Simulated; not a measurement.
in.yaml

```yaml
crystal:
  periodic: [false, false, false]
  atoms:
    - {symbol: B, position_ang: [-0.157469, 0.075860, 1.579878]}
    - {symbol: Na, position_ang: [-0.013051, 0.075860, -0.874736]}
    - {symbol: H, position_ang: [1.630227, -3.707325, 1.460502]}
    - {symbol: H, position_ang: [0.356428, 1.163384, 1.545562]}
basis:
  gaussian: {orbitals: 6-31G}
magnetization: {spin_polarized: true, initial_magnetization: 2}
hamiltonian: {xc: {name: r2SCAN}}
correlation: {method: bccd_t, electrons: outside_noble_gas}
output: {forces: true}
```

```sh
$ dft run in.yaml --threads 1 --pin off --events-out ev --progress --plain --max-ram 2393MiB
```

The program prints:

```
323 factors; integrals over basis functions are off by at most 2.4e-4 eV
mean field evaluation 1: about -5114.4402 eV, gradient 1.1e1 eV
mean field evaluation 2: about -5114.4329 eV, gradient 1.1e1 eV
mean field evaluation 4: about -5115.8570 eV, gradient 3.7e0 eV
mean field evaluation 8: about -5116.1641 eV, gradient 1.5e-1 eV
mean field evaluation 16: about -5116.1797 eV, gradient 1.1e-1 eV
mean field evaluation 32: about -5116.1338 eV, gradient 5.9e-1 eV
mean field evaluation 64: about -5115.3985 eV, gradient 2.4e0 eV
mean field evaluation 96: about -5101.2180 eV, gradient 1.4e1 eV
mean field -5116.17975874 eV, -188.0161382626 hartree, gradient 2.1e-6 eV, S^2 2.160617; 10 other end points of the search recorded, 0 dependent functions left out
6 core orbitals not correlated: weight in the atoms' cores, before any rotation towards them, 1.000 or more for the frozen orbitals, at most 0.000 for the correlated occupied ones
reference -5100.70156345 eV, -187.4473250769 hartree; 4, 2 occupied and 16, 18 virtual orbitals, 323 factors
second order -1.24074436 eV of doubles, -0.10878375 eV of singles
cycle   1  -1.63550423 eV  change   -2.9e-1 eV  update   6.4e-2
cycle   2  -1.79450424 eV  change   -1.6e-1 eV  update   3.6e-2
...
cycle  25  -1.88862964 eV  change   -7.2e-8 eV  update   5.0e-6
cycle  26  -1.88863119 eV  change   -1.6e-6 eV  update   3.4e-6
cycle  27  -1.88863186 eV  change   -6.7e-7 eV  update   2.3e-6
cycle  28  -1.88863164 eV  change    2.2e-7 eV  update   1.5e-6
cycle  29  -1.88863169 eV  change   -5.2e-8 eV  update   1.1e-6
cycle  30  -1.88863176 eV  change   -7.5e-8 eV  update   8.5e-7
cycle  31  -1.88863177 eV  change   -6.1e-9 eV  update   6.5e-7
cycle  32  -1.88863185 eV  change   -7.5e-8 eV  update   4.9e-7
cycle  33  -1.88863167 eV  change    1.7e-7 eV  update   3.5e-7
cycle  34  -1.88863163 eV  change    4.4e-8 eV  update   2.5e-7
perturbative correction -0.04791736 eV, -0.0017609306 hartree
the calculation of the forces begins
Total energy: -5102.63811243 eV, -187.5184919396 hartree
Atom 0 at    -0.157469     0.075860     1.579878 Å, force    -0.376756    -0.797717    -0.050322 eV/Å
Atom 1 at    -0.013051     0.075860    -0.874736 Å, force    -0.084303    -0.235791    -0.448006 eV/Å
Atom 2 at     1.630227    -3.707325     1.460502 Å, force     0.000867     0.000098    -0.000278 eV/Å
Atom 3 at     0.356428     1.163384     1.545562 Å, force     0.460192     1.033410     0.498607 eV/Å
Dipole moment:     0.172823     0.257070    -0.812066 e Å
```

Forces (eV/Å):
```
B   -0.377 -0.798 -0.050
Na  -0.084 -0.236 -0.448
H    0.001  0.000  0.000
H    0.460  1.033  0.499
```

The singles that turn the determinant into the Brueckner one have T1 = 0.089.

Ran on 1 thread of Arm Neoverse V1, shared host: 12 s wall, 0.22 GiB peak host memory.
